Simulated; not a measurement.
Basis-set extrapolation for `CC1=C(F)CC1` (PBE0-D4/def2-TZVP geometry, frozen core). Multiplicity 1, RHF reference.

```json
{"": "HF", "def2-TZVPP": "-292.914184", "def2-QZVPP": "-292.927089"}
{"": "MP2 correlation", "def2-TZVPP": "-1.070962", "def2-QZVPP": "-1.146739"}
{"": "CCSD(T) correlation", "def2-TZVPP": "-1.154820", "def2-QZVPP": "not run"}
```

Energies in hartree. Use E(X) = E(∞) + A·exp(−7.88·√X) for Hartree–Fock and E(X) = E(∞) + B·X^(−2.97) for correlation, with X = 3 and 4, and add CCSD(T) minus MP2 of the smaller set to the MP2 limit.

Q: What is the CCSD(T) energy at the basis-set limit?

A: HF limit: -292.927089 + (-0.012905) × 0.13774 = -292.92887. MP2 limit: -1.146739 + (-0.075777) × 0.74074 = -1.20287. Higher-order term: -1.154820 − (-1.070962) = -0.08386. Total: -294.21560 hartree, 3.99 eV below CCSD(T)/def2-TZVPP.

Wall-clock times of runs on this molecule (13 atoms): PBE0-D4/def2-TZVPP single point, 3.1 s; CCSD(T)/def2-TZVPP single point, 5.1 min. They ran on 4 threads of Arm Neoverse V1. The hosts were shared with other jobs. The program was a development build.
